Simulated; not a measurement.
A run for the program: R-B97M-V/def2-TZVPP on AlH, 2S+1 = 1, a spin state set in the input, which need not be the lowest, a point of a bond scan (R = 1.671 Å).

Input:
```yaml
crystal:
  periodic: [false, false, false]
  atoms:
    - {symbol: H, position_ang: [0.00000000, 0.00000000, 0.00000000]}
    - {symbol: Al, position_ang: [0.00000000, 0.00000000, 1.67079100]}
basis:
  gaussian:
    orbitals: def2-TZVPP
    pivot_positions_ang: [[0.00000000, 0.00000000, 0.00000000], [0.00000000, 0.00000000, 1.67079100]]
hamiltonian:
  xc: {name: B97M-V}
output: {forces: true, orbitals: {seedname: ./end}}
```

It printed:

```
Functional definition: B97M-V
[...]
integrals: 0.01 GiB planned
328 factors; their error is unknown
mean field: 0.12 GiB planned
mean field evaluation 1: about -6609.7383 eV, gradient 9.9e0 eV
mean field evaluation 2: about -6609.9819 eV, gradient 7.6e0 eV
mean field evaluation 4: about -6610.2865 eV, gradient 1.8e-1 eV
mean field evaluation 8: about -6610.2838 eV, gradient 2.5e-3 eV
mean field -6610.28382675 eV, -242.9234500216 hartree, gradient 6.4e-5 eV, S^2 0.000000; 0 other end points of the search recorded, 0 dependent functions left out
the calculation of the forces begins
reference -6610.28386790 eV, -242.9234515342 hartree; 7, 7 occupied and 49, 49 virtual orbitals, 328 factors
Total energy: -6610.28386790 eV, -242.9234515342 hartree
Atom 0 at     0.000000     0.000000     0.000000 Å, force    -0.000000     0.000000     0.089919 eV/Å
Atom 1 at     0.000000     0.000000     1.670791 Å, force     0.000000    -0.000000    -0.089919 eV/Å
Dipole moment:     0.000000    -0.000000     0.066026 e Å
```

Self-consistency was reached.

Cost: about 1.1 core-seconds (a rough figure).
